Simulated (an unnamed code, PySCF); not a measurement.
Atom: bromine atom, Br (charge 0, doublet).

Quantity: ionisation energy (to the triplet state of charge +1; each state is the SCF solution reached for its spin), in eV. Cores are frozen in the correlated levels unless marked. UHF or UKS for open shells. No spin-orbit coupling. Frozen are the shells of the preceding noble gas and the d and f shells that filled before the atom's block. Non-relativistic. CBS(X,Y): correlation extrapolated as X^-3; Hartree-Fock from the larger set.

```csv
level,program,ionisation energy (eV)
HF/def2-TZVPPD,unnamed code,10.76
M06-2X/def2-TZVPD,PySCF,11.71
```

### Question
What does CCSD(T)/CBS(aug-cc-pVTZ,aug-cc-pVQZ) (unnamed code) give?

### Answer
11.86 eV, so M06-2X/def2-TZVPD differs from it by -0.15 eV.
